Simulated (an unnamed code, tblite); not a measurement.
Cost and result up the ladder for the cluster C₄⁻ (the lowest doublet isomer of a short search) (4 atoms). The state is a doublet with charge -1. Geometry: PBE-D4/def2-TZVPD.

```csv
atom,x (Å),y (Å),z (Å)
C1,-0.214,-0.630,-0.072
C2,0.625,1.839,0.210
C3,-0.625,-1.839,-0.210
C4,0.214,0.630,0.072
```

The unnamed code on 4 threads of Arm Neoverse V1 on a shared host; xTB runs through tblite. Times are rough, summed over both states, and most runs start from the orbitals of an earlier one. PBE0-D4/def2-TZVPD serves as the yardstick here, not as an exact answer. The other state is a triplet.

The xTB rows come from tblite. The structure comes from a short search, and lower isomers may exist.

Raw xTB energies of ions are shifted by several eV, and xTB has no spin-polarisation term.

| level | functions | wall time |
| --- | --- | --- |
| GFN1-xTB | 16 | - |
| GFN2-xTB | 16 | - |
| PBE-D4/def2-TZVPD | 148 | 5.2 s |
| PBE0-D4/def2-TZVPD | 148 | 7.4 s |

**Question.** Estimate what each level gives for the vertical IE (eV).

**Answer.** 
```json
{"level": "GFN1-xTB", "vertical IE (eV)": "8.15", "difference from PBE0-D4/def2-TZVPD (eV)": "4.35"}
{"level": "GFN2-xTB", "vertical IE (eV)": "7.62", "difference from PBE0-D4/def2-TZVPD (eV)": "3.82"}
{"level": "PBE-D4/def2-TZVPD", "vertical IE (eV)": "3.83", "difference from PBE0-D4/def2-TZVPD (eV)": "0.03"}
{"level": "PBE0-D4/def2-TZVPD", "vertical IE (eV)": "3.80", "difference from PBE0-D4/def2-TZVPD (eV)": "0.00"}
```
